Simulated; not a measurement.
## Molecular dynamics of C$_{5}$H$_{10}$S

input.yaml

```yaml
crystal:
  periodic: [false, false, false]
  atoms:
    - { symbol: C, position_ang: [0.963061, -2.121338, 0.013634] }
    - { symbol: C, position_ang: [-0.238518, -1.129493, 0.189203] }
    - { symbol: C, position_ang: [0.060091, 0.422765, 0.366842] }
    - { symbol: C, position_ang: [0.766844, 0.954907, -1.03157] }
    - { symbol: C, position_ang: [-1.168654, 1.298967, 0.672235] }
    - { symbol: S, position_ang: [-1.622011, 2.102562, 2.020355] }
    - { symbol: H, position_ang: [1.546841, -2.126255, -0.925035] }
    - { symbol: H, position_ang: [0.369848, -3.070608, -0.029541] }
    - { symbol: H, position_ang: [1.572762, -2.080737, 0.950515] }
    - { symbol: H, position_ang: [-0.906296, -1.129504, -0.70946] }
    - { symbol: H, position_ang: [-0.852884, -1.485852, 1.053049] }
    - { symbol: H, position_ang: [0.811366, 0.562852, 1.151219] }
    - { symbol: H, position_ang: [0.896454, 2.12737, -0.819886] }
    - { symbol: H, position_ang: [1.713495, 0.38605, -1.272006] }
    - { symbol: H, position_ang: [-0.133956, 0.983925, -1.7572] }
    - { symbol: H, position_ang: [-1.762411, 1.438952, -0.352419] }
magnetization:
  spin_polarized: true
basis:
  gaussian: { orbitals: STO-3G }
hamiltonian:
  xc: pbe
  dispersion: d4
md:
  timestep: 0.5
  n_steps: 202
  ensemble: nvt_nose_hoover
  temperature: 500.0
  initial_velocities: maxwell_boltzmann
  seed: 70570
  nose_hoover: { tau: 50.0, chain_length: 5 }
```

Command:

```bash
$ dft run input.yaml --threads 1 --pin off --max-ram 2048MiB --backend cpu --events-out ev --progress --plain --runs-dir out
```

It goes on from the last frame of an earlier run, with new velocities.

Output, in part (step lines, the closing report, with atoms numbered from 0):

```
md step     0: t =     0.00 fs  T =   500.0 K  F+E_penalty+E_count = -15986.00644712 eV  E_kin = 0.904820 eV  conserved = -15985.10162713 eV  (39 SCF iters)
[... lines left out ...]
Total energy: -15986.32175701 eV, -587.4864886520 hartree
Atom 0 at     0.941982    -2.037887    -0.036315 Å, force     2.481638    -1.955039     0.180344 eV/Å
Atom 1 at    -0.212653    -1.155526     0.356445 Å, force    -2.133566     0.682616    -2.287486 eV/Å
Atom 2 at     0.044081     0.381306     0.396438 Å, force    -0.295435     2.171401    -1.357252 eV/Å
Atom 3 at     0.629868     0.966185    -1.008114 Å, force     2.493953     0.359573     0.967681 eV/Å
Atom 4 at    -1.260781     1.225575     0.651010 Å, force     0.306345    -1.840863     0.014309 eV/Å
Atom 5 at    -1.536655     2.137484     1.952583 Å, force    -0.202648     0.426071     0.018006 eV/Å
Atom 6 at     1.422602    -2.447936     0.883167 Å, force    -0.042912     0.166986    -0.155358 eV/Å
Atom 7 at     1.796865    -1.573015    -0.598284 Å, force    -0.937285    -0.021347    -0.006988 eV/Å
Atom 8 at     0.584809    -2.948883    -0.582786 Å, force     0.211737     0.613147    -0.008589 eV/Å
Atom 9 at    -1.056098    -1.394496    -0.376416 Å, force     0.702362     0.759073     0.562170 eV/Å
Atom 10 at    -0.603240    -1.504908     1.294237 Å, force    -0.403788    -0.128642     1.497197 eV/Å
Atom 11 at     0.745160     0.641148     1.203045 Å, force     0.527019    -0.095559     0.229380 eV/Å
Atom 12 at     0.791499     2.114788    -1.096498 Å, force    -0.762566    -1.677034     0.837084 eV/Å
Atom 13 at     1.725323     0.562653    -1.051179 Å, force    -1.994186     0.322515    -0.657842 eV/Å
Atom 14 at    -0.006212     0.677720    -1.869963 Å, force     0.318454    -0.380468     0.076871 eV/Å
Atom 15 at    -1.996612     0.918361    -0.137411 Å, force    -0.269122     0.597570     0.090472 eV/Å
Dipole moment:     0.074216    -0.159771    -0.141327 e Å
```

The steps, from the saved trajectory:

```tsv
time (fs)	T (K)	potential energy less start (eV)	conserved less start (meV/atom)
0.0	500	0.000	0.00
3.0	533	-0.062	-0.16
6.0	553	-0.100	-0.18
9.0	516	-0.031	-0.02
12.0	638	-0.256	-0.17
15.0	570	-0.132	0.02
18.0	541	-0.088	-0.15
21.0	403	0.160	0.01
24.0	533	-0.083	-0.19
27.0	611	-0.228	-0.21
30.0	505	-0.040	-0.02
33.0	547	-0.126	-0.21
36.0	482	-0.011	-0.01
39.0	516	-0.083	-0.16
42.0	475	-0.014	-0.03
45.0	548	-0.156	-0.10
48.0	612	-0.285	-0.28
51.0	398	0.096	0.07
54.0	540	-0.177	-0.29
57.0	555	-0.214	-0.10
60.0	573	-0.263	-0.13
63.0	590	-0.314	-0.20
66.0	504	-0.177	-0.03
69.0	564	-0.315	-0.36
72.0	369	0.023	0.03
75.0	546	-0.328	-0.29
78.0	580	-0.419	-0.26
81.0	419	-0.162	-0.06
84.0	419	-0.193	-0.28
87.0	342	-0.077	-0.02
90.0	492	-0.389	-0.33
93.0	389	-0.231	-0.12
96.0	441	-0.365	-0.27
99.0	468	-0.449	-0.38
```

The run went to its last step. The conserved energy stayed within 0.41 meV per atom of its start (net change -0.21 meV per atom), so the integration is sound. A run of 0.1 ps of so small a system gives no equilibrium averages. Limits of this set-up: minimal basis.

The same pairs are bonded in the first frame and the last. Pairs count as bonded within 1.25 times the sum of covalent radii (0.12 Å more for H–H).

Last frame:

```xyz
16
Properties=species:S:1:pos:R:3
C 0.942 -2.038 -0.036
C -0.213 -1.155 0.356
C 0.044 0.381 0.396
C 0.630 0.966 -1.008
C -1.261 1.226 0.651
S -1.537 2.138 1.953
H 1.423 -2.448 0.883
H 1.797 -1.573 -0.598
H 0.585 -2.949 -0.583
H -1.056 -1.395 -0.376
H -0.603 -1.505 1.294
H 0.745 0.641 1.203
H 0.791 2.115 -1.097
H 1.725 0.563 -1.051
H -0.006 0.678 -1.870
H -1.997 0.918 -0.137
```

Run time: 19 min on 1 thread of Arm Neoverse V1 (shared host), peak memory 0.13 GiB.
